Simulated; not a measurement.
## What a trial cell of SrTl relaxes into

Theory: DFT PBE, scalar-relativistic, plane waves, PAW. Cutoff 420 eV, Γ-centred k mesh, Gaussian smearing, no spin polarisation in the final step.

SrTl was placed on the AuCd (B19) structure type (Pmma, No. 51), with Sr in place of Cd, Tl in place of Au, at a guessed volume.

```
CELL_PARAMETERS angstrom
5.79448 0.00000 0.00000
0.00000 3.83458 0.00000
0.00000 0.00000 5.91621
ATOMIC_POSITIONS crystal
Sr 0.75000 0.00000 0.68700
Sr 0.25000 0.00000 0.31300
Tl 0.75000 0.50000 0.18800
Tl 0.25000 0.50000 0.81200
```

Steps on the 4×4×4 mesh (4 atoms). 6 of 6 steps are shown, and the free energy counts from the last. Trial steps that were taken back and renewals of the plane-wave basis can be among the rows.

```csv
step,ΔF (meV/atom),V (Å³/atom),P (GPa),largest force component (eV/Å)
1,63.3,32.86,1.19,0.575
2,24.2,33.76,0.73,0.086
3,6.2,34.77,0.06,0.080
4,1.0,35.28,-0.21,0.048
5,0.3,35.07,-0.10,0.017
6,0.0,35.07,-0.10,0.017
```

Steps on the 8×12×8 mesh (4 atoms). 6 of 8 steps are shown, and the free energy counts from the last.

| step | ΔF (meV/atom) | V (Å³/atom) | P (GPa) | largest force component (eV/Å) |
| --- | --- | --- | --- | --- |
| 1 | 11.4 | 35.07 | -0.19 | 0.170 |
| 2 | 7.2 | 34.81 | -0.04 | 0.088 |
| 3 | 2.0 | 34.57 | 0.15 | 0.034 |
| 4 | 0.5 | 34.76 | 0.03 | 0.019 |
| 5 | 0.1 | 34.82 | -0.02 | 0.019 |
| 8 | 0.0 | 34.80 | 0.00 | 0.007 |

A final relaxation ran on a 8×12×8 mesh. The relaxed crystal, P4/mmm (No. 123):

Space group P4/mmm (No. 123). a = 4.133 Å, b = 4.133 Å, c = 4.073 Å, α = 90.00°, β = 90.00°, γ = 90.00°
```csv
atom,site,symmetry,x,y,z
Sr,1c,4/mmm,0.5000,0.5000,0.0000
Tl,1b,4/mmm,0.0000,0.0000,0.5000
```

| Quantity | Value |
| --- | --- |
| Volume per atom | 34.80 Å³ |
| Density | 6.97 g/cm³ |
| Energy over the elements | -0.43 eV/atom |
| Gap on the 8×12×8 mesh | 0 eV (a metal) |

The zero of energy is the elements' standard structures at the same level; no fitted shifts are applied.

The final run used a 8×12×8 mesh on its 4-atom cell and 0.10 eV smearing. The k mesh leaves about 4 meV/atom of noise in metals. Spin–orbit coupling is left out.

Symmetry constrained the relaxation, so the result can be a saddle point.

Cost: 3 runs of about 5.2 core-minutes in all, on Arm Neoverse V2 (shared hosts).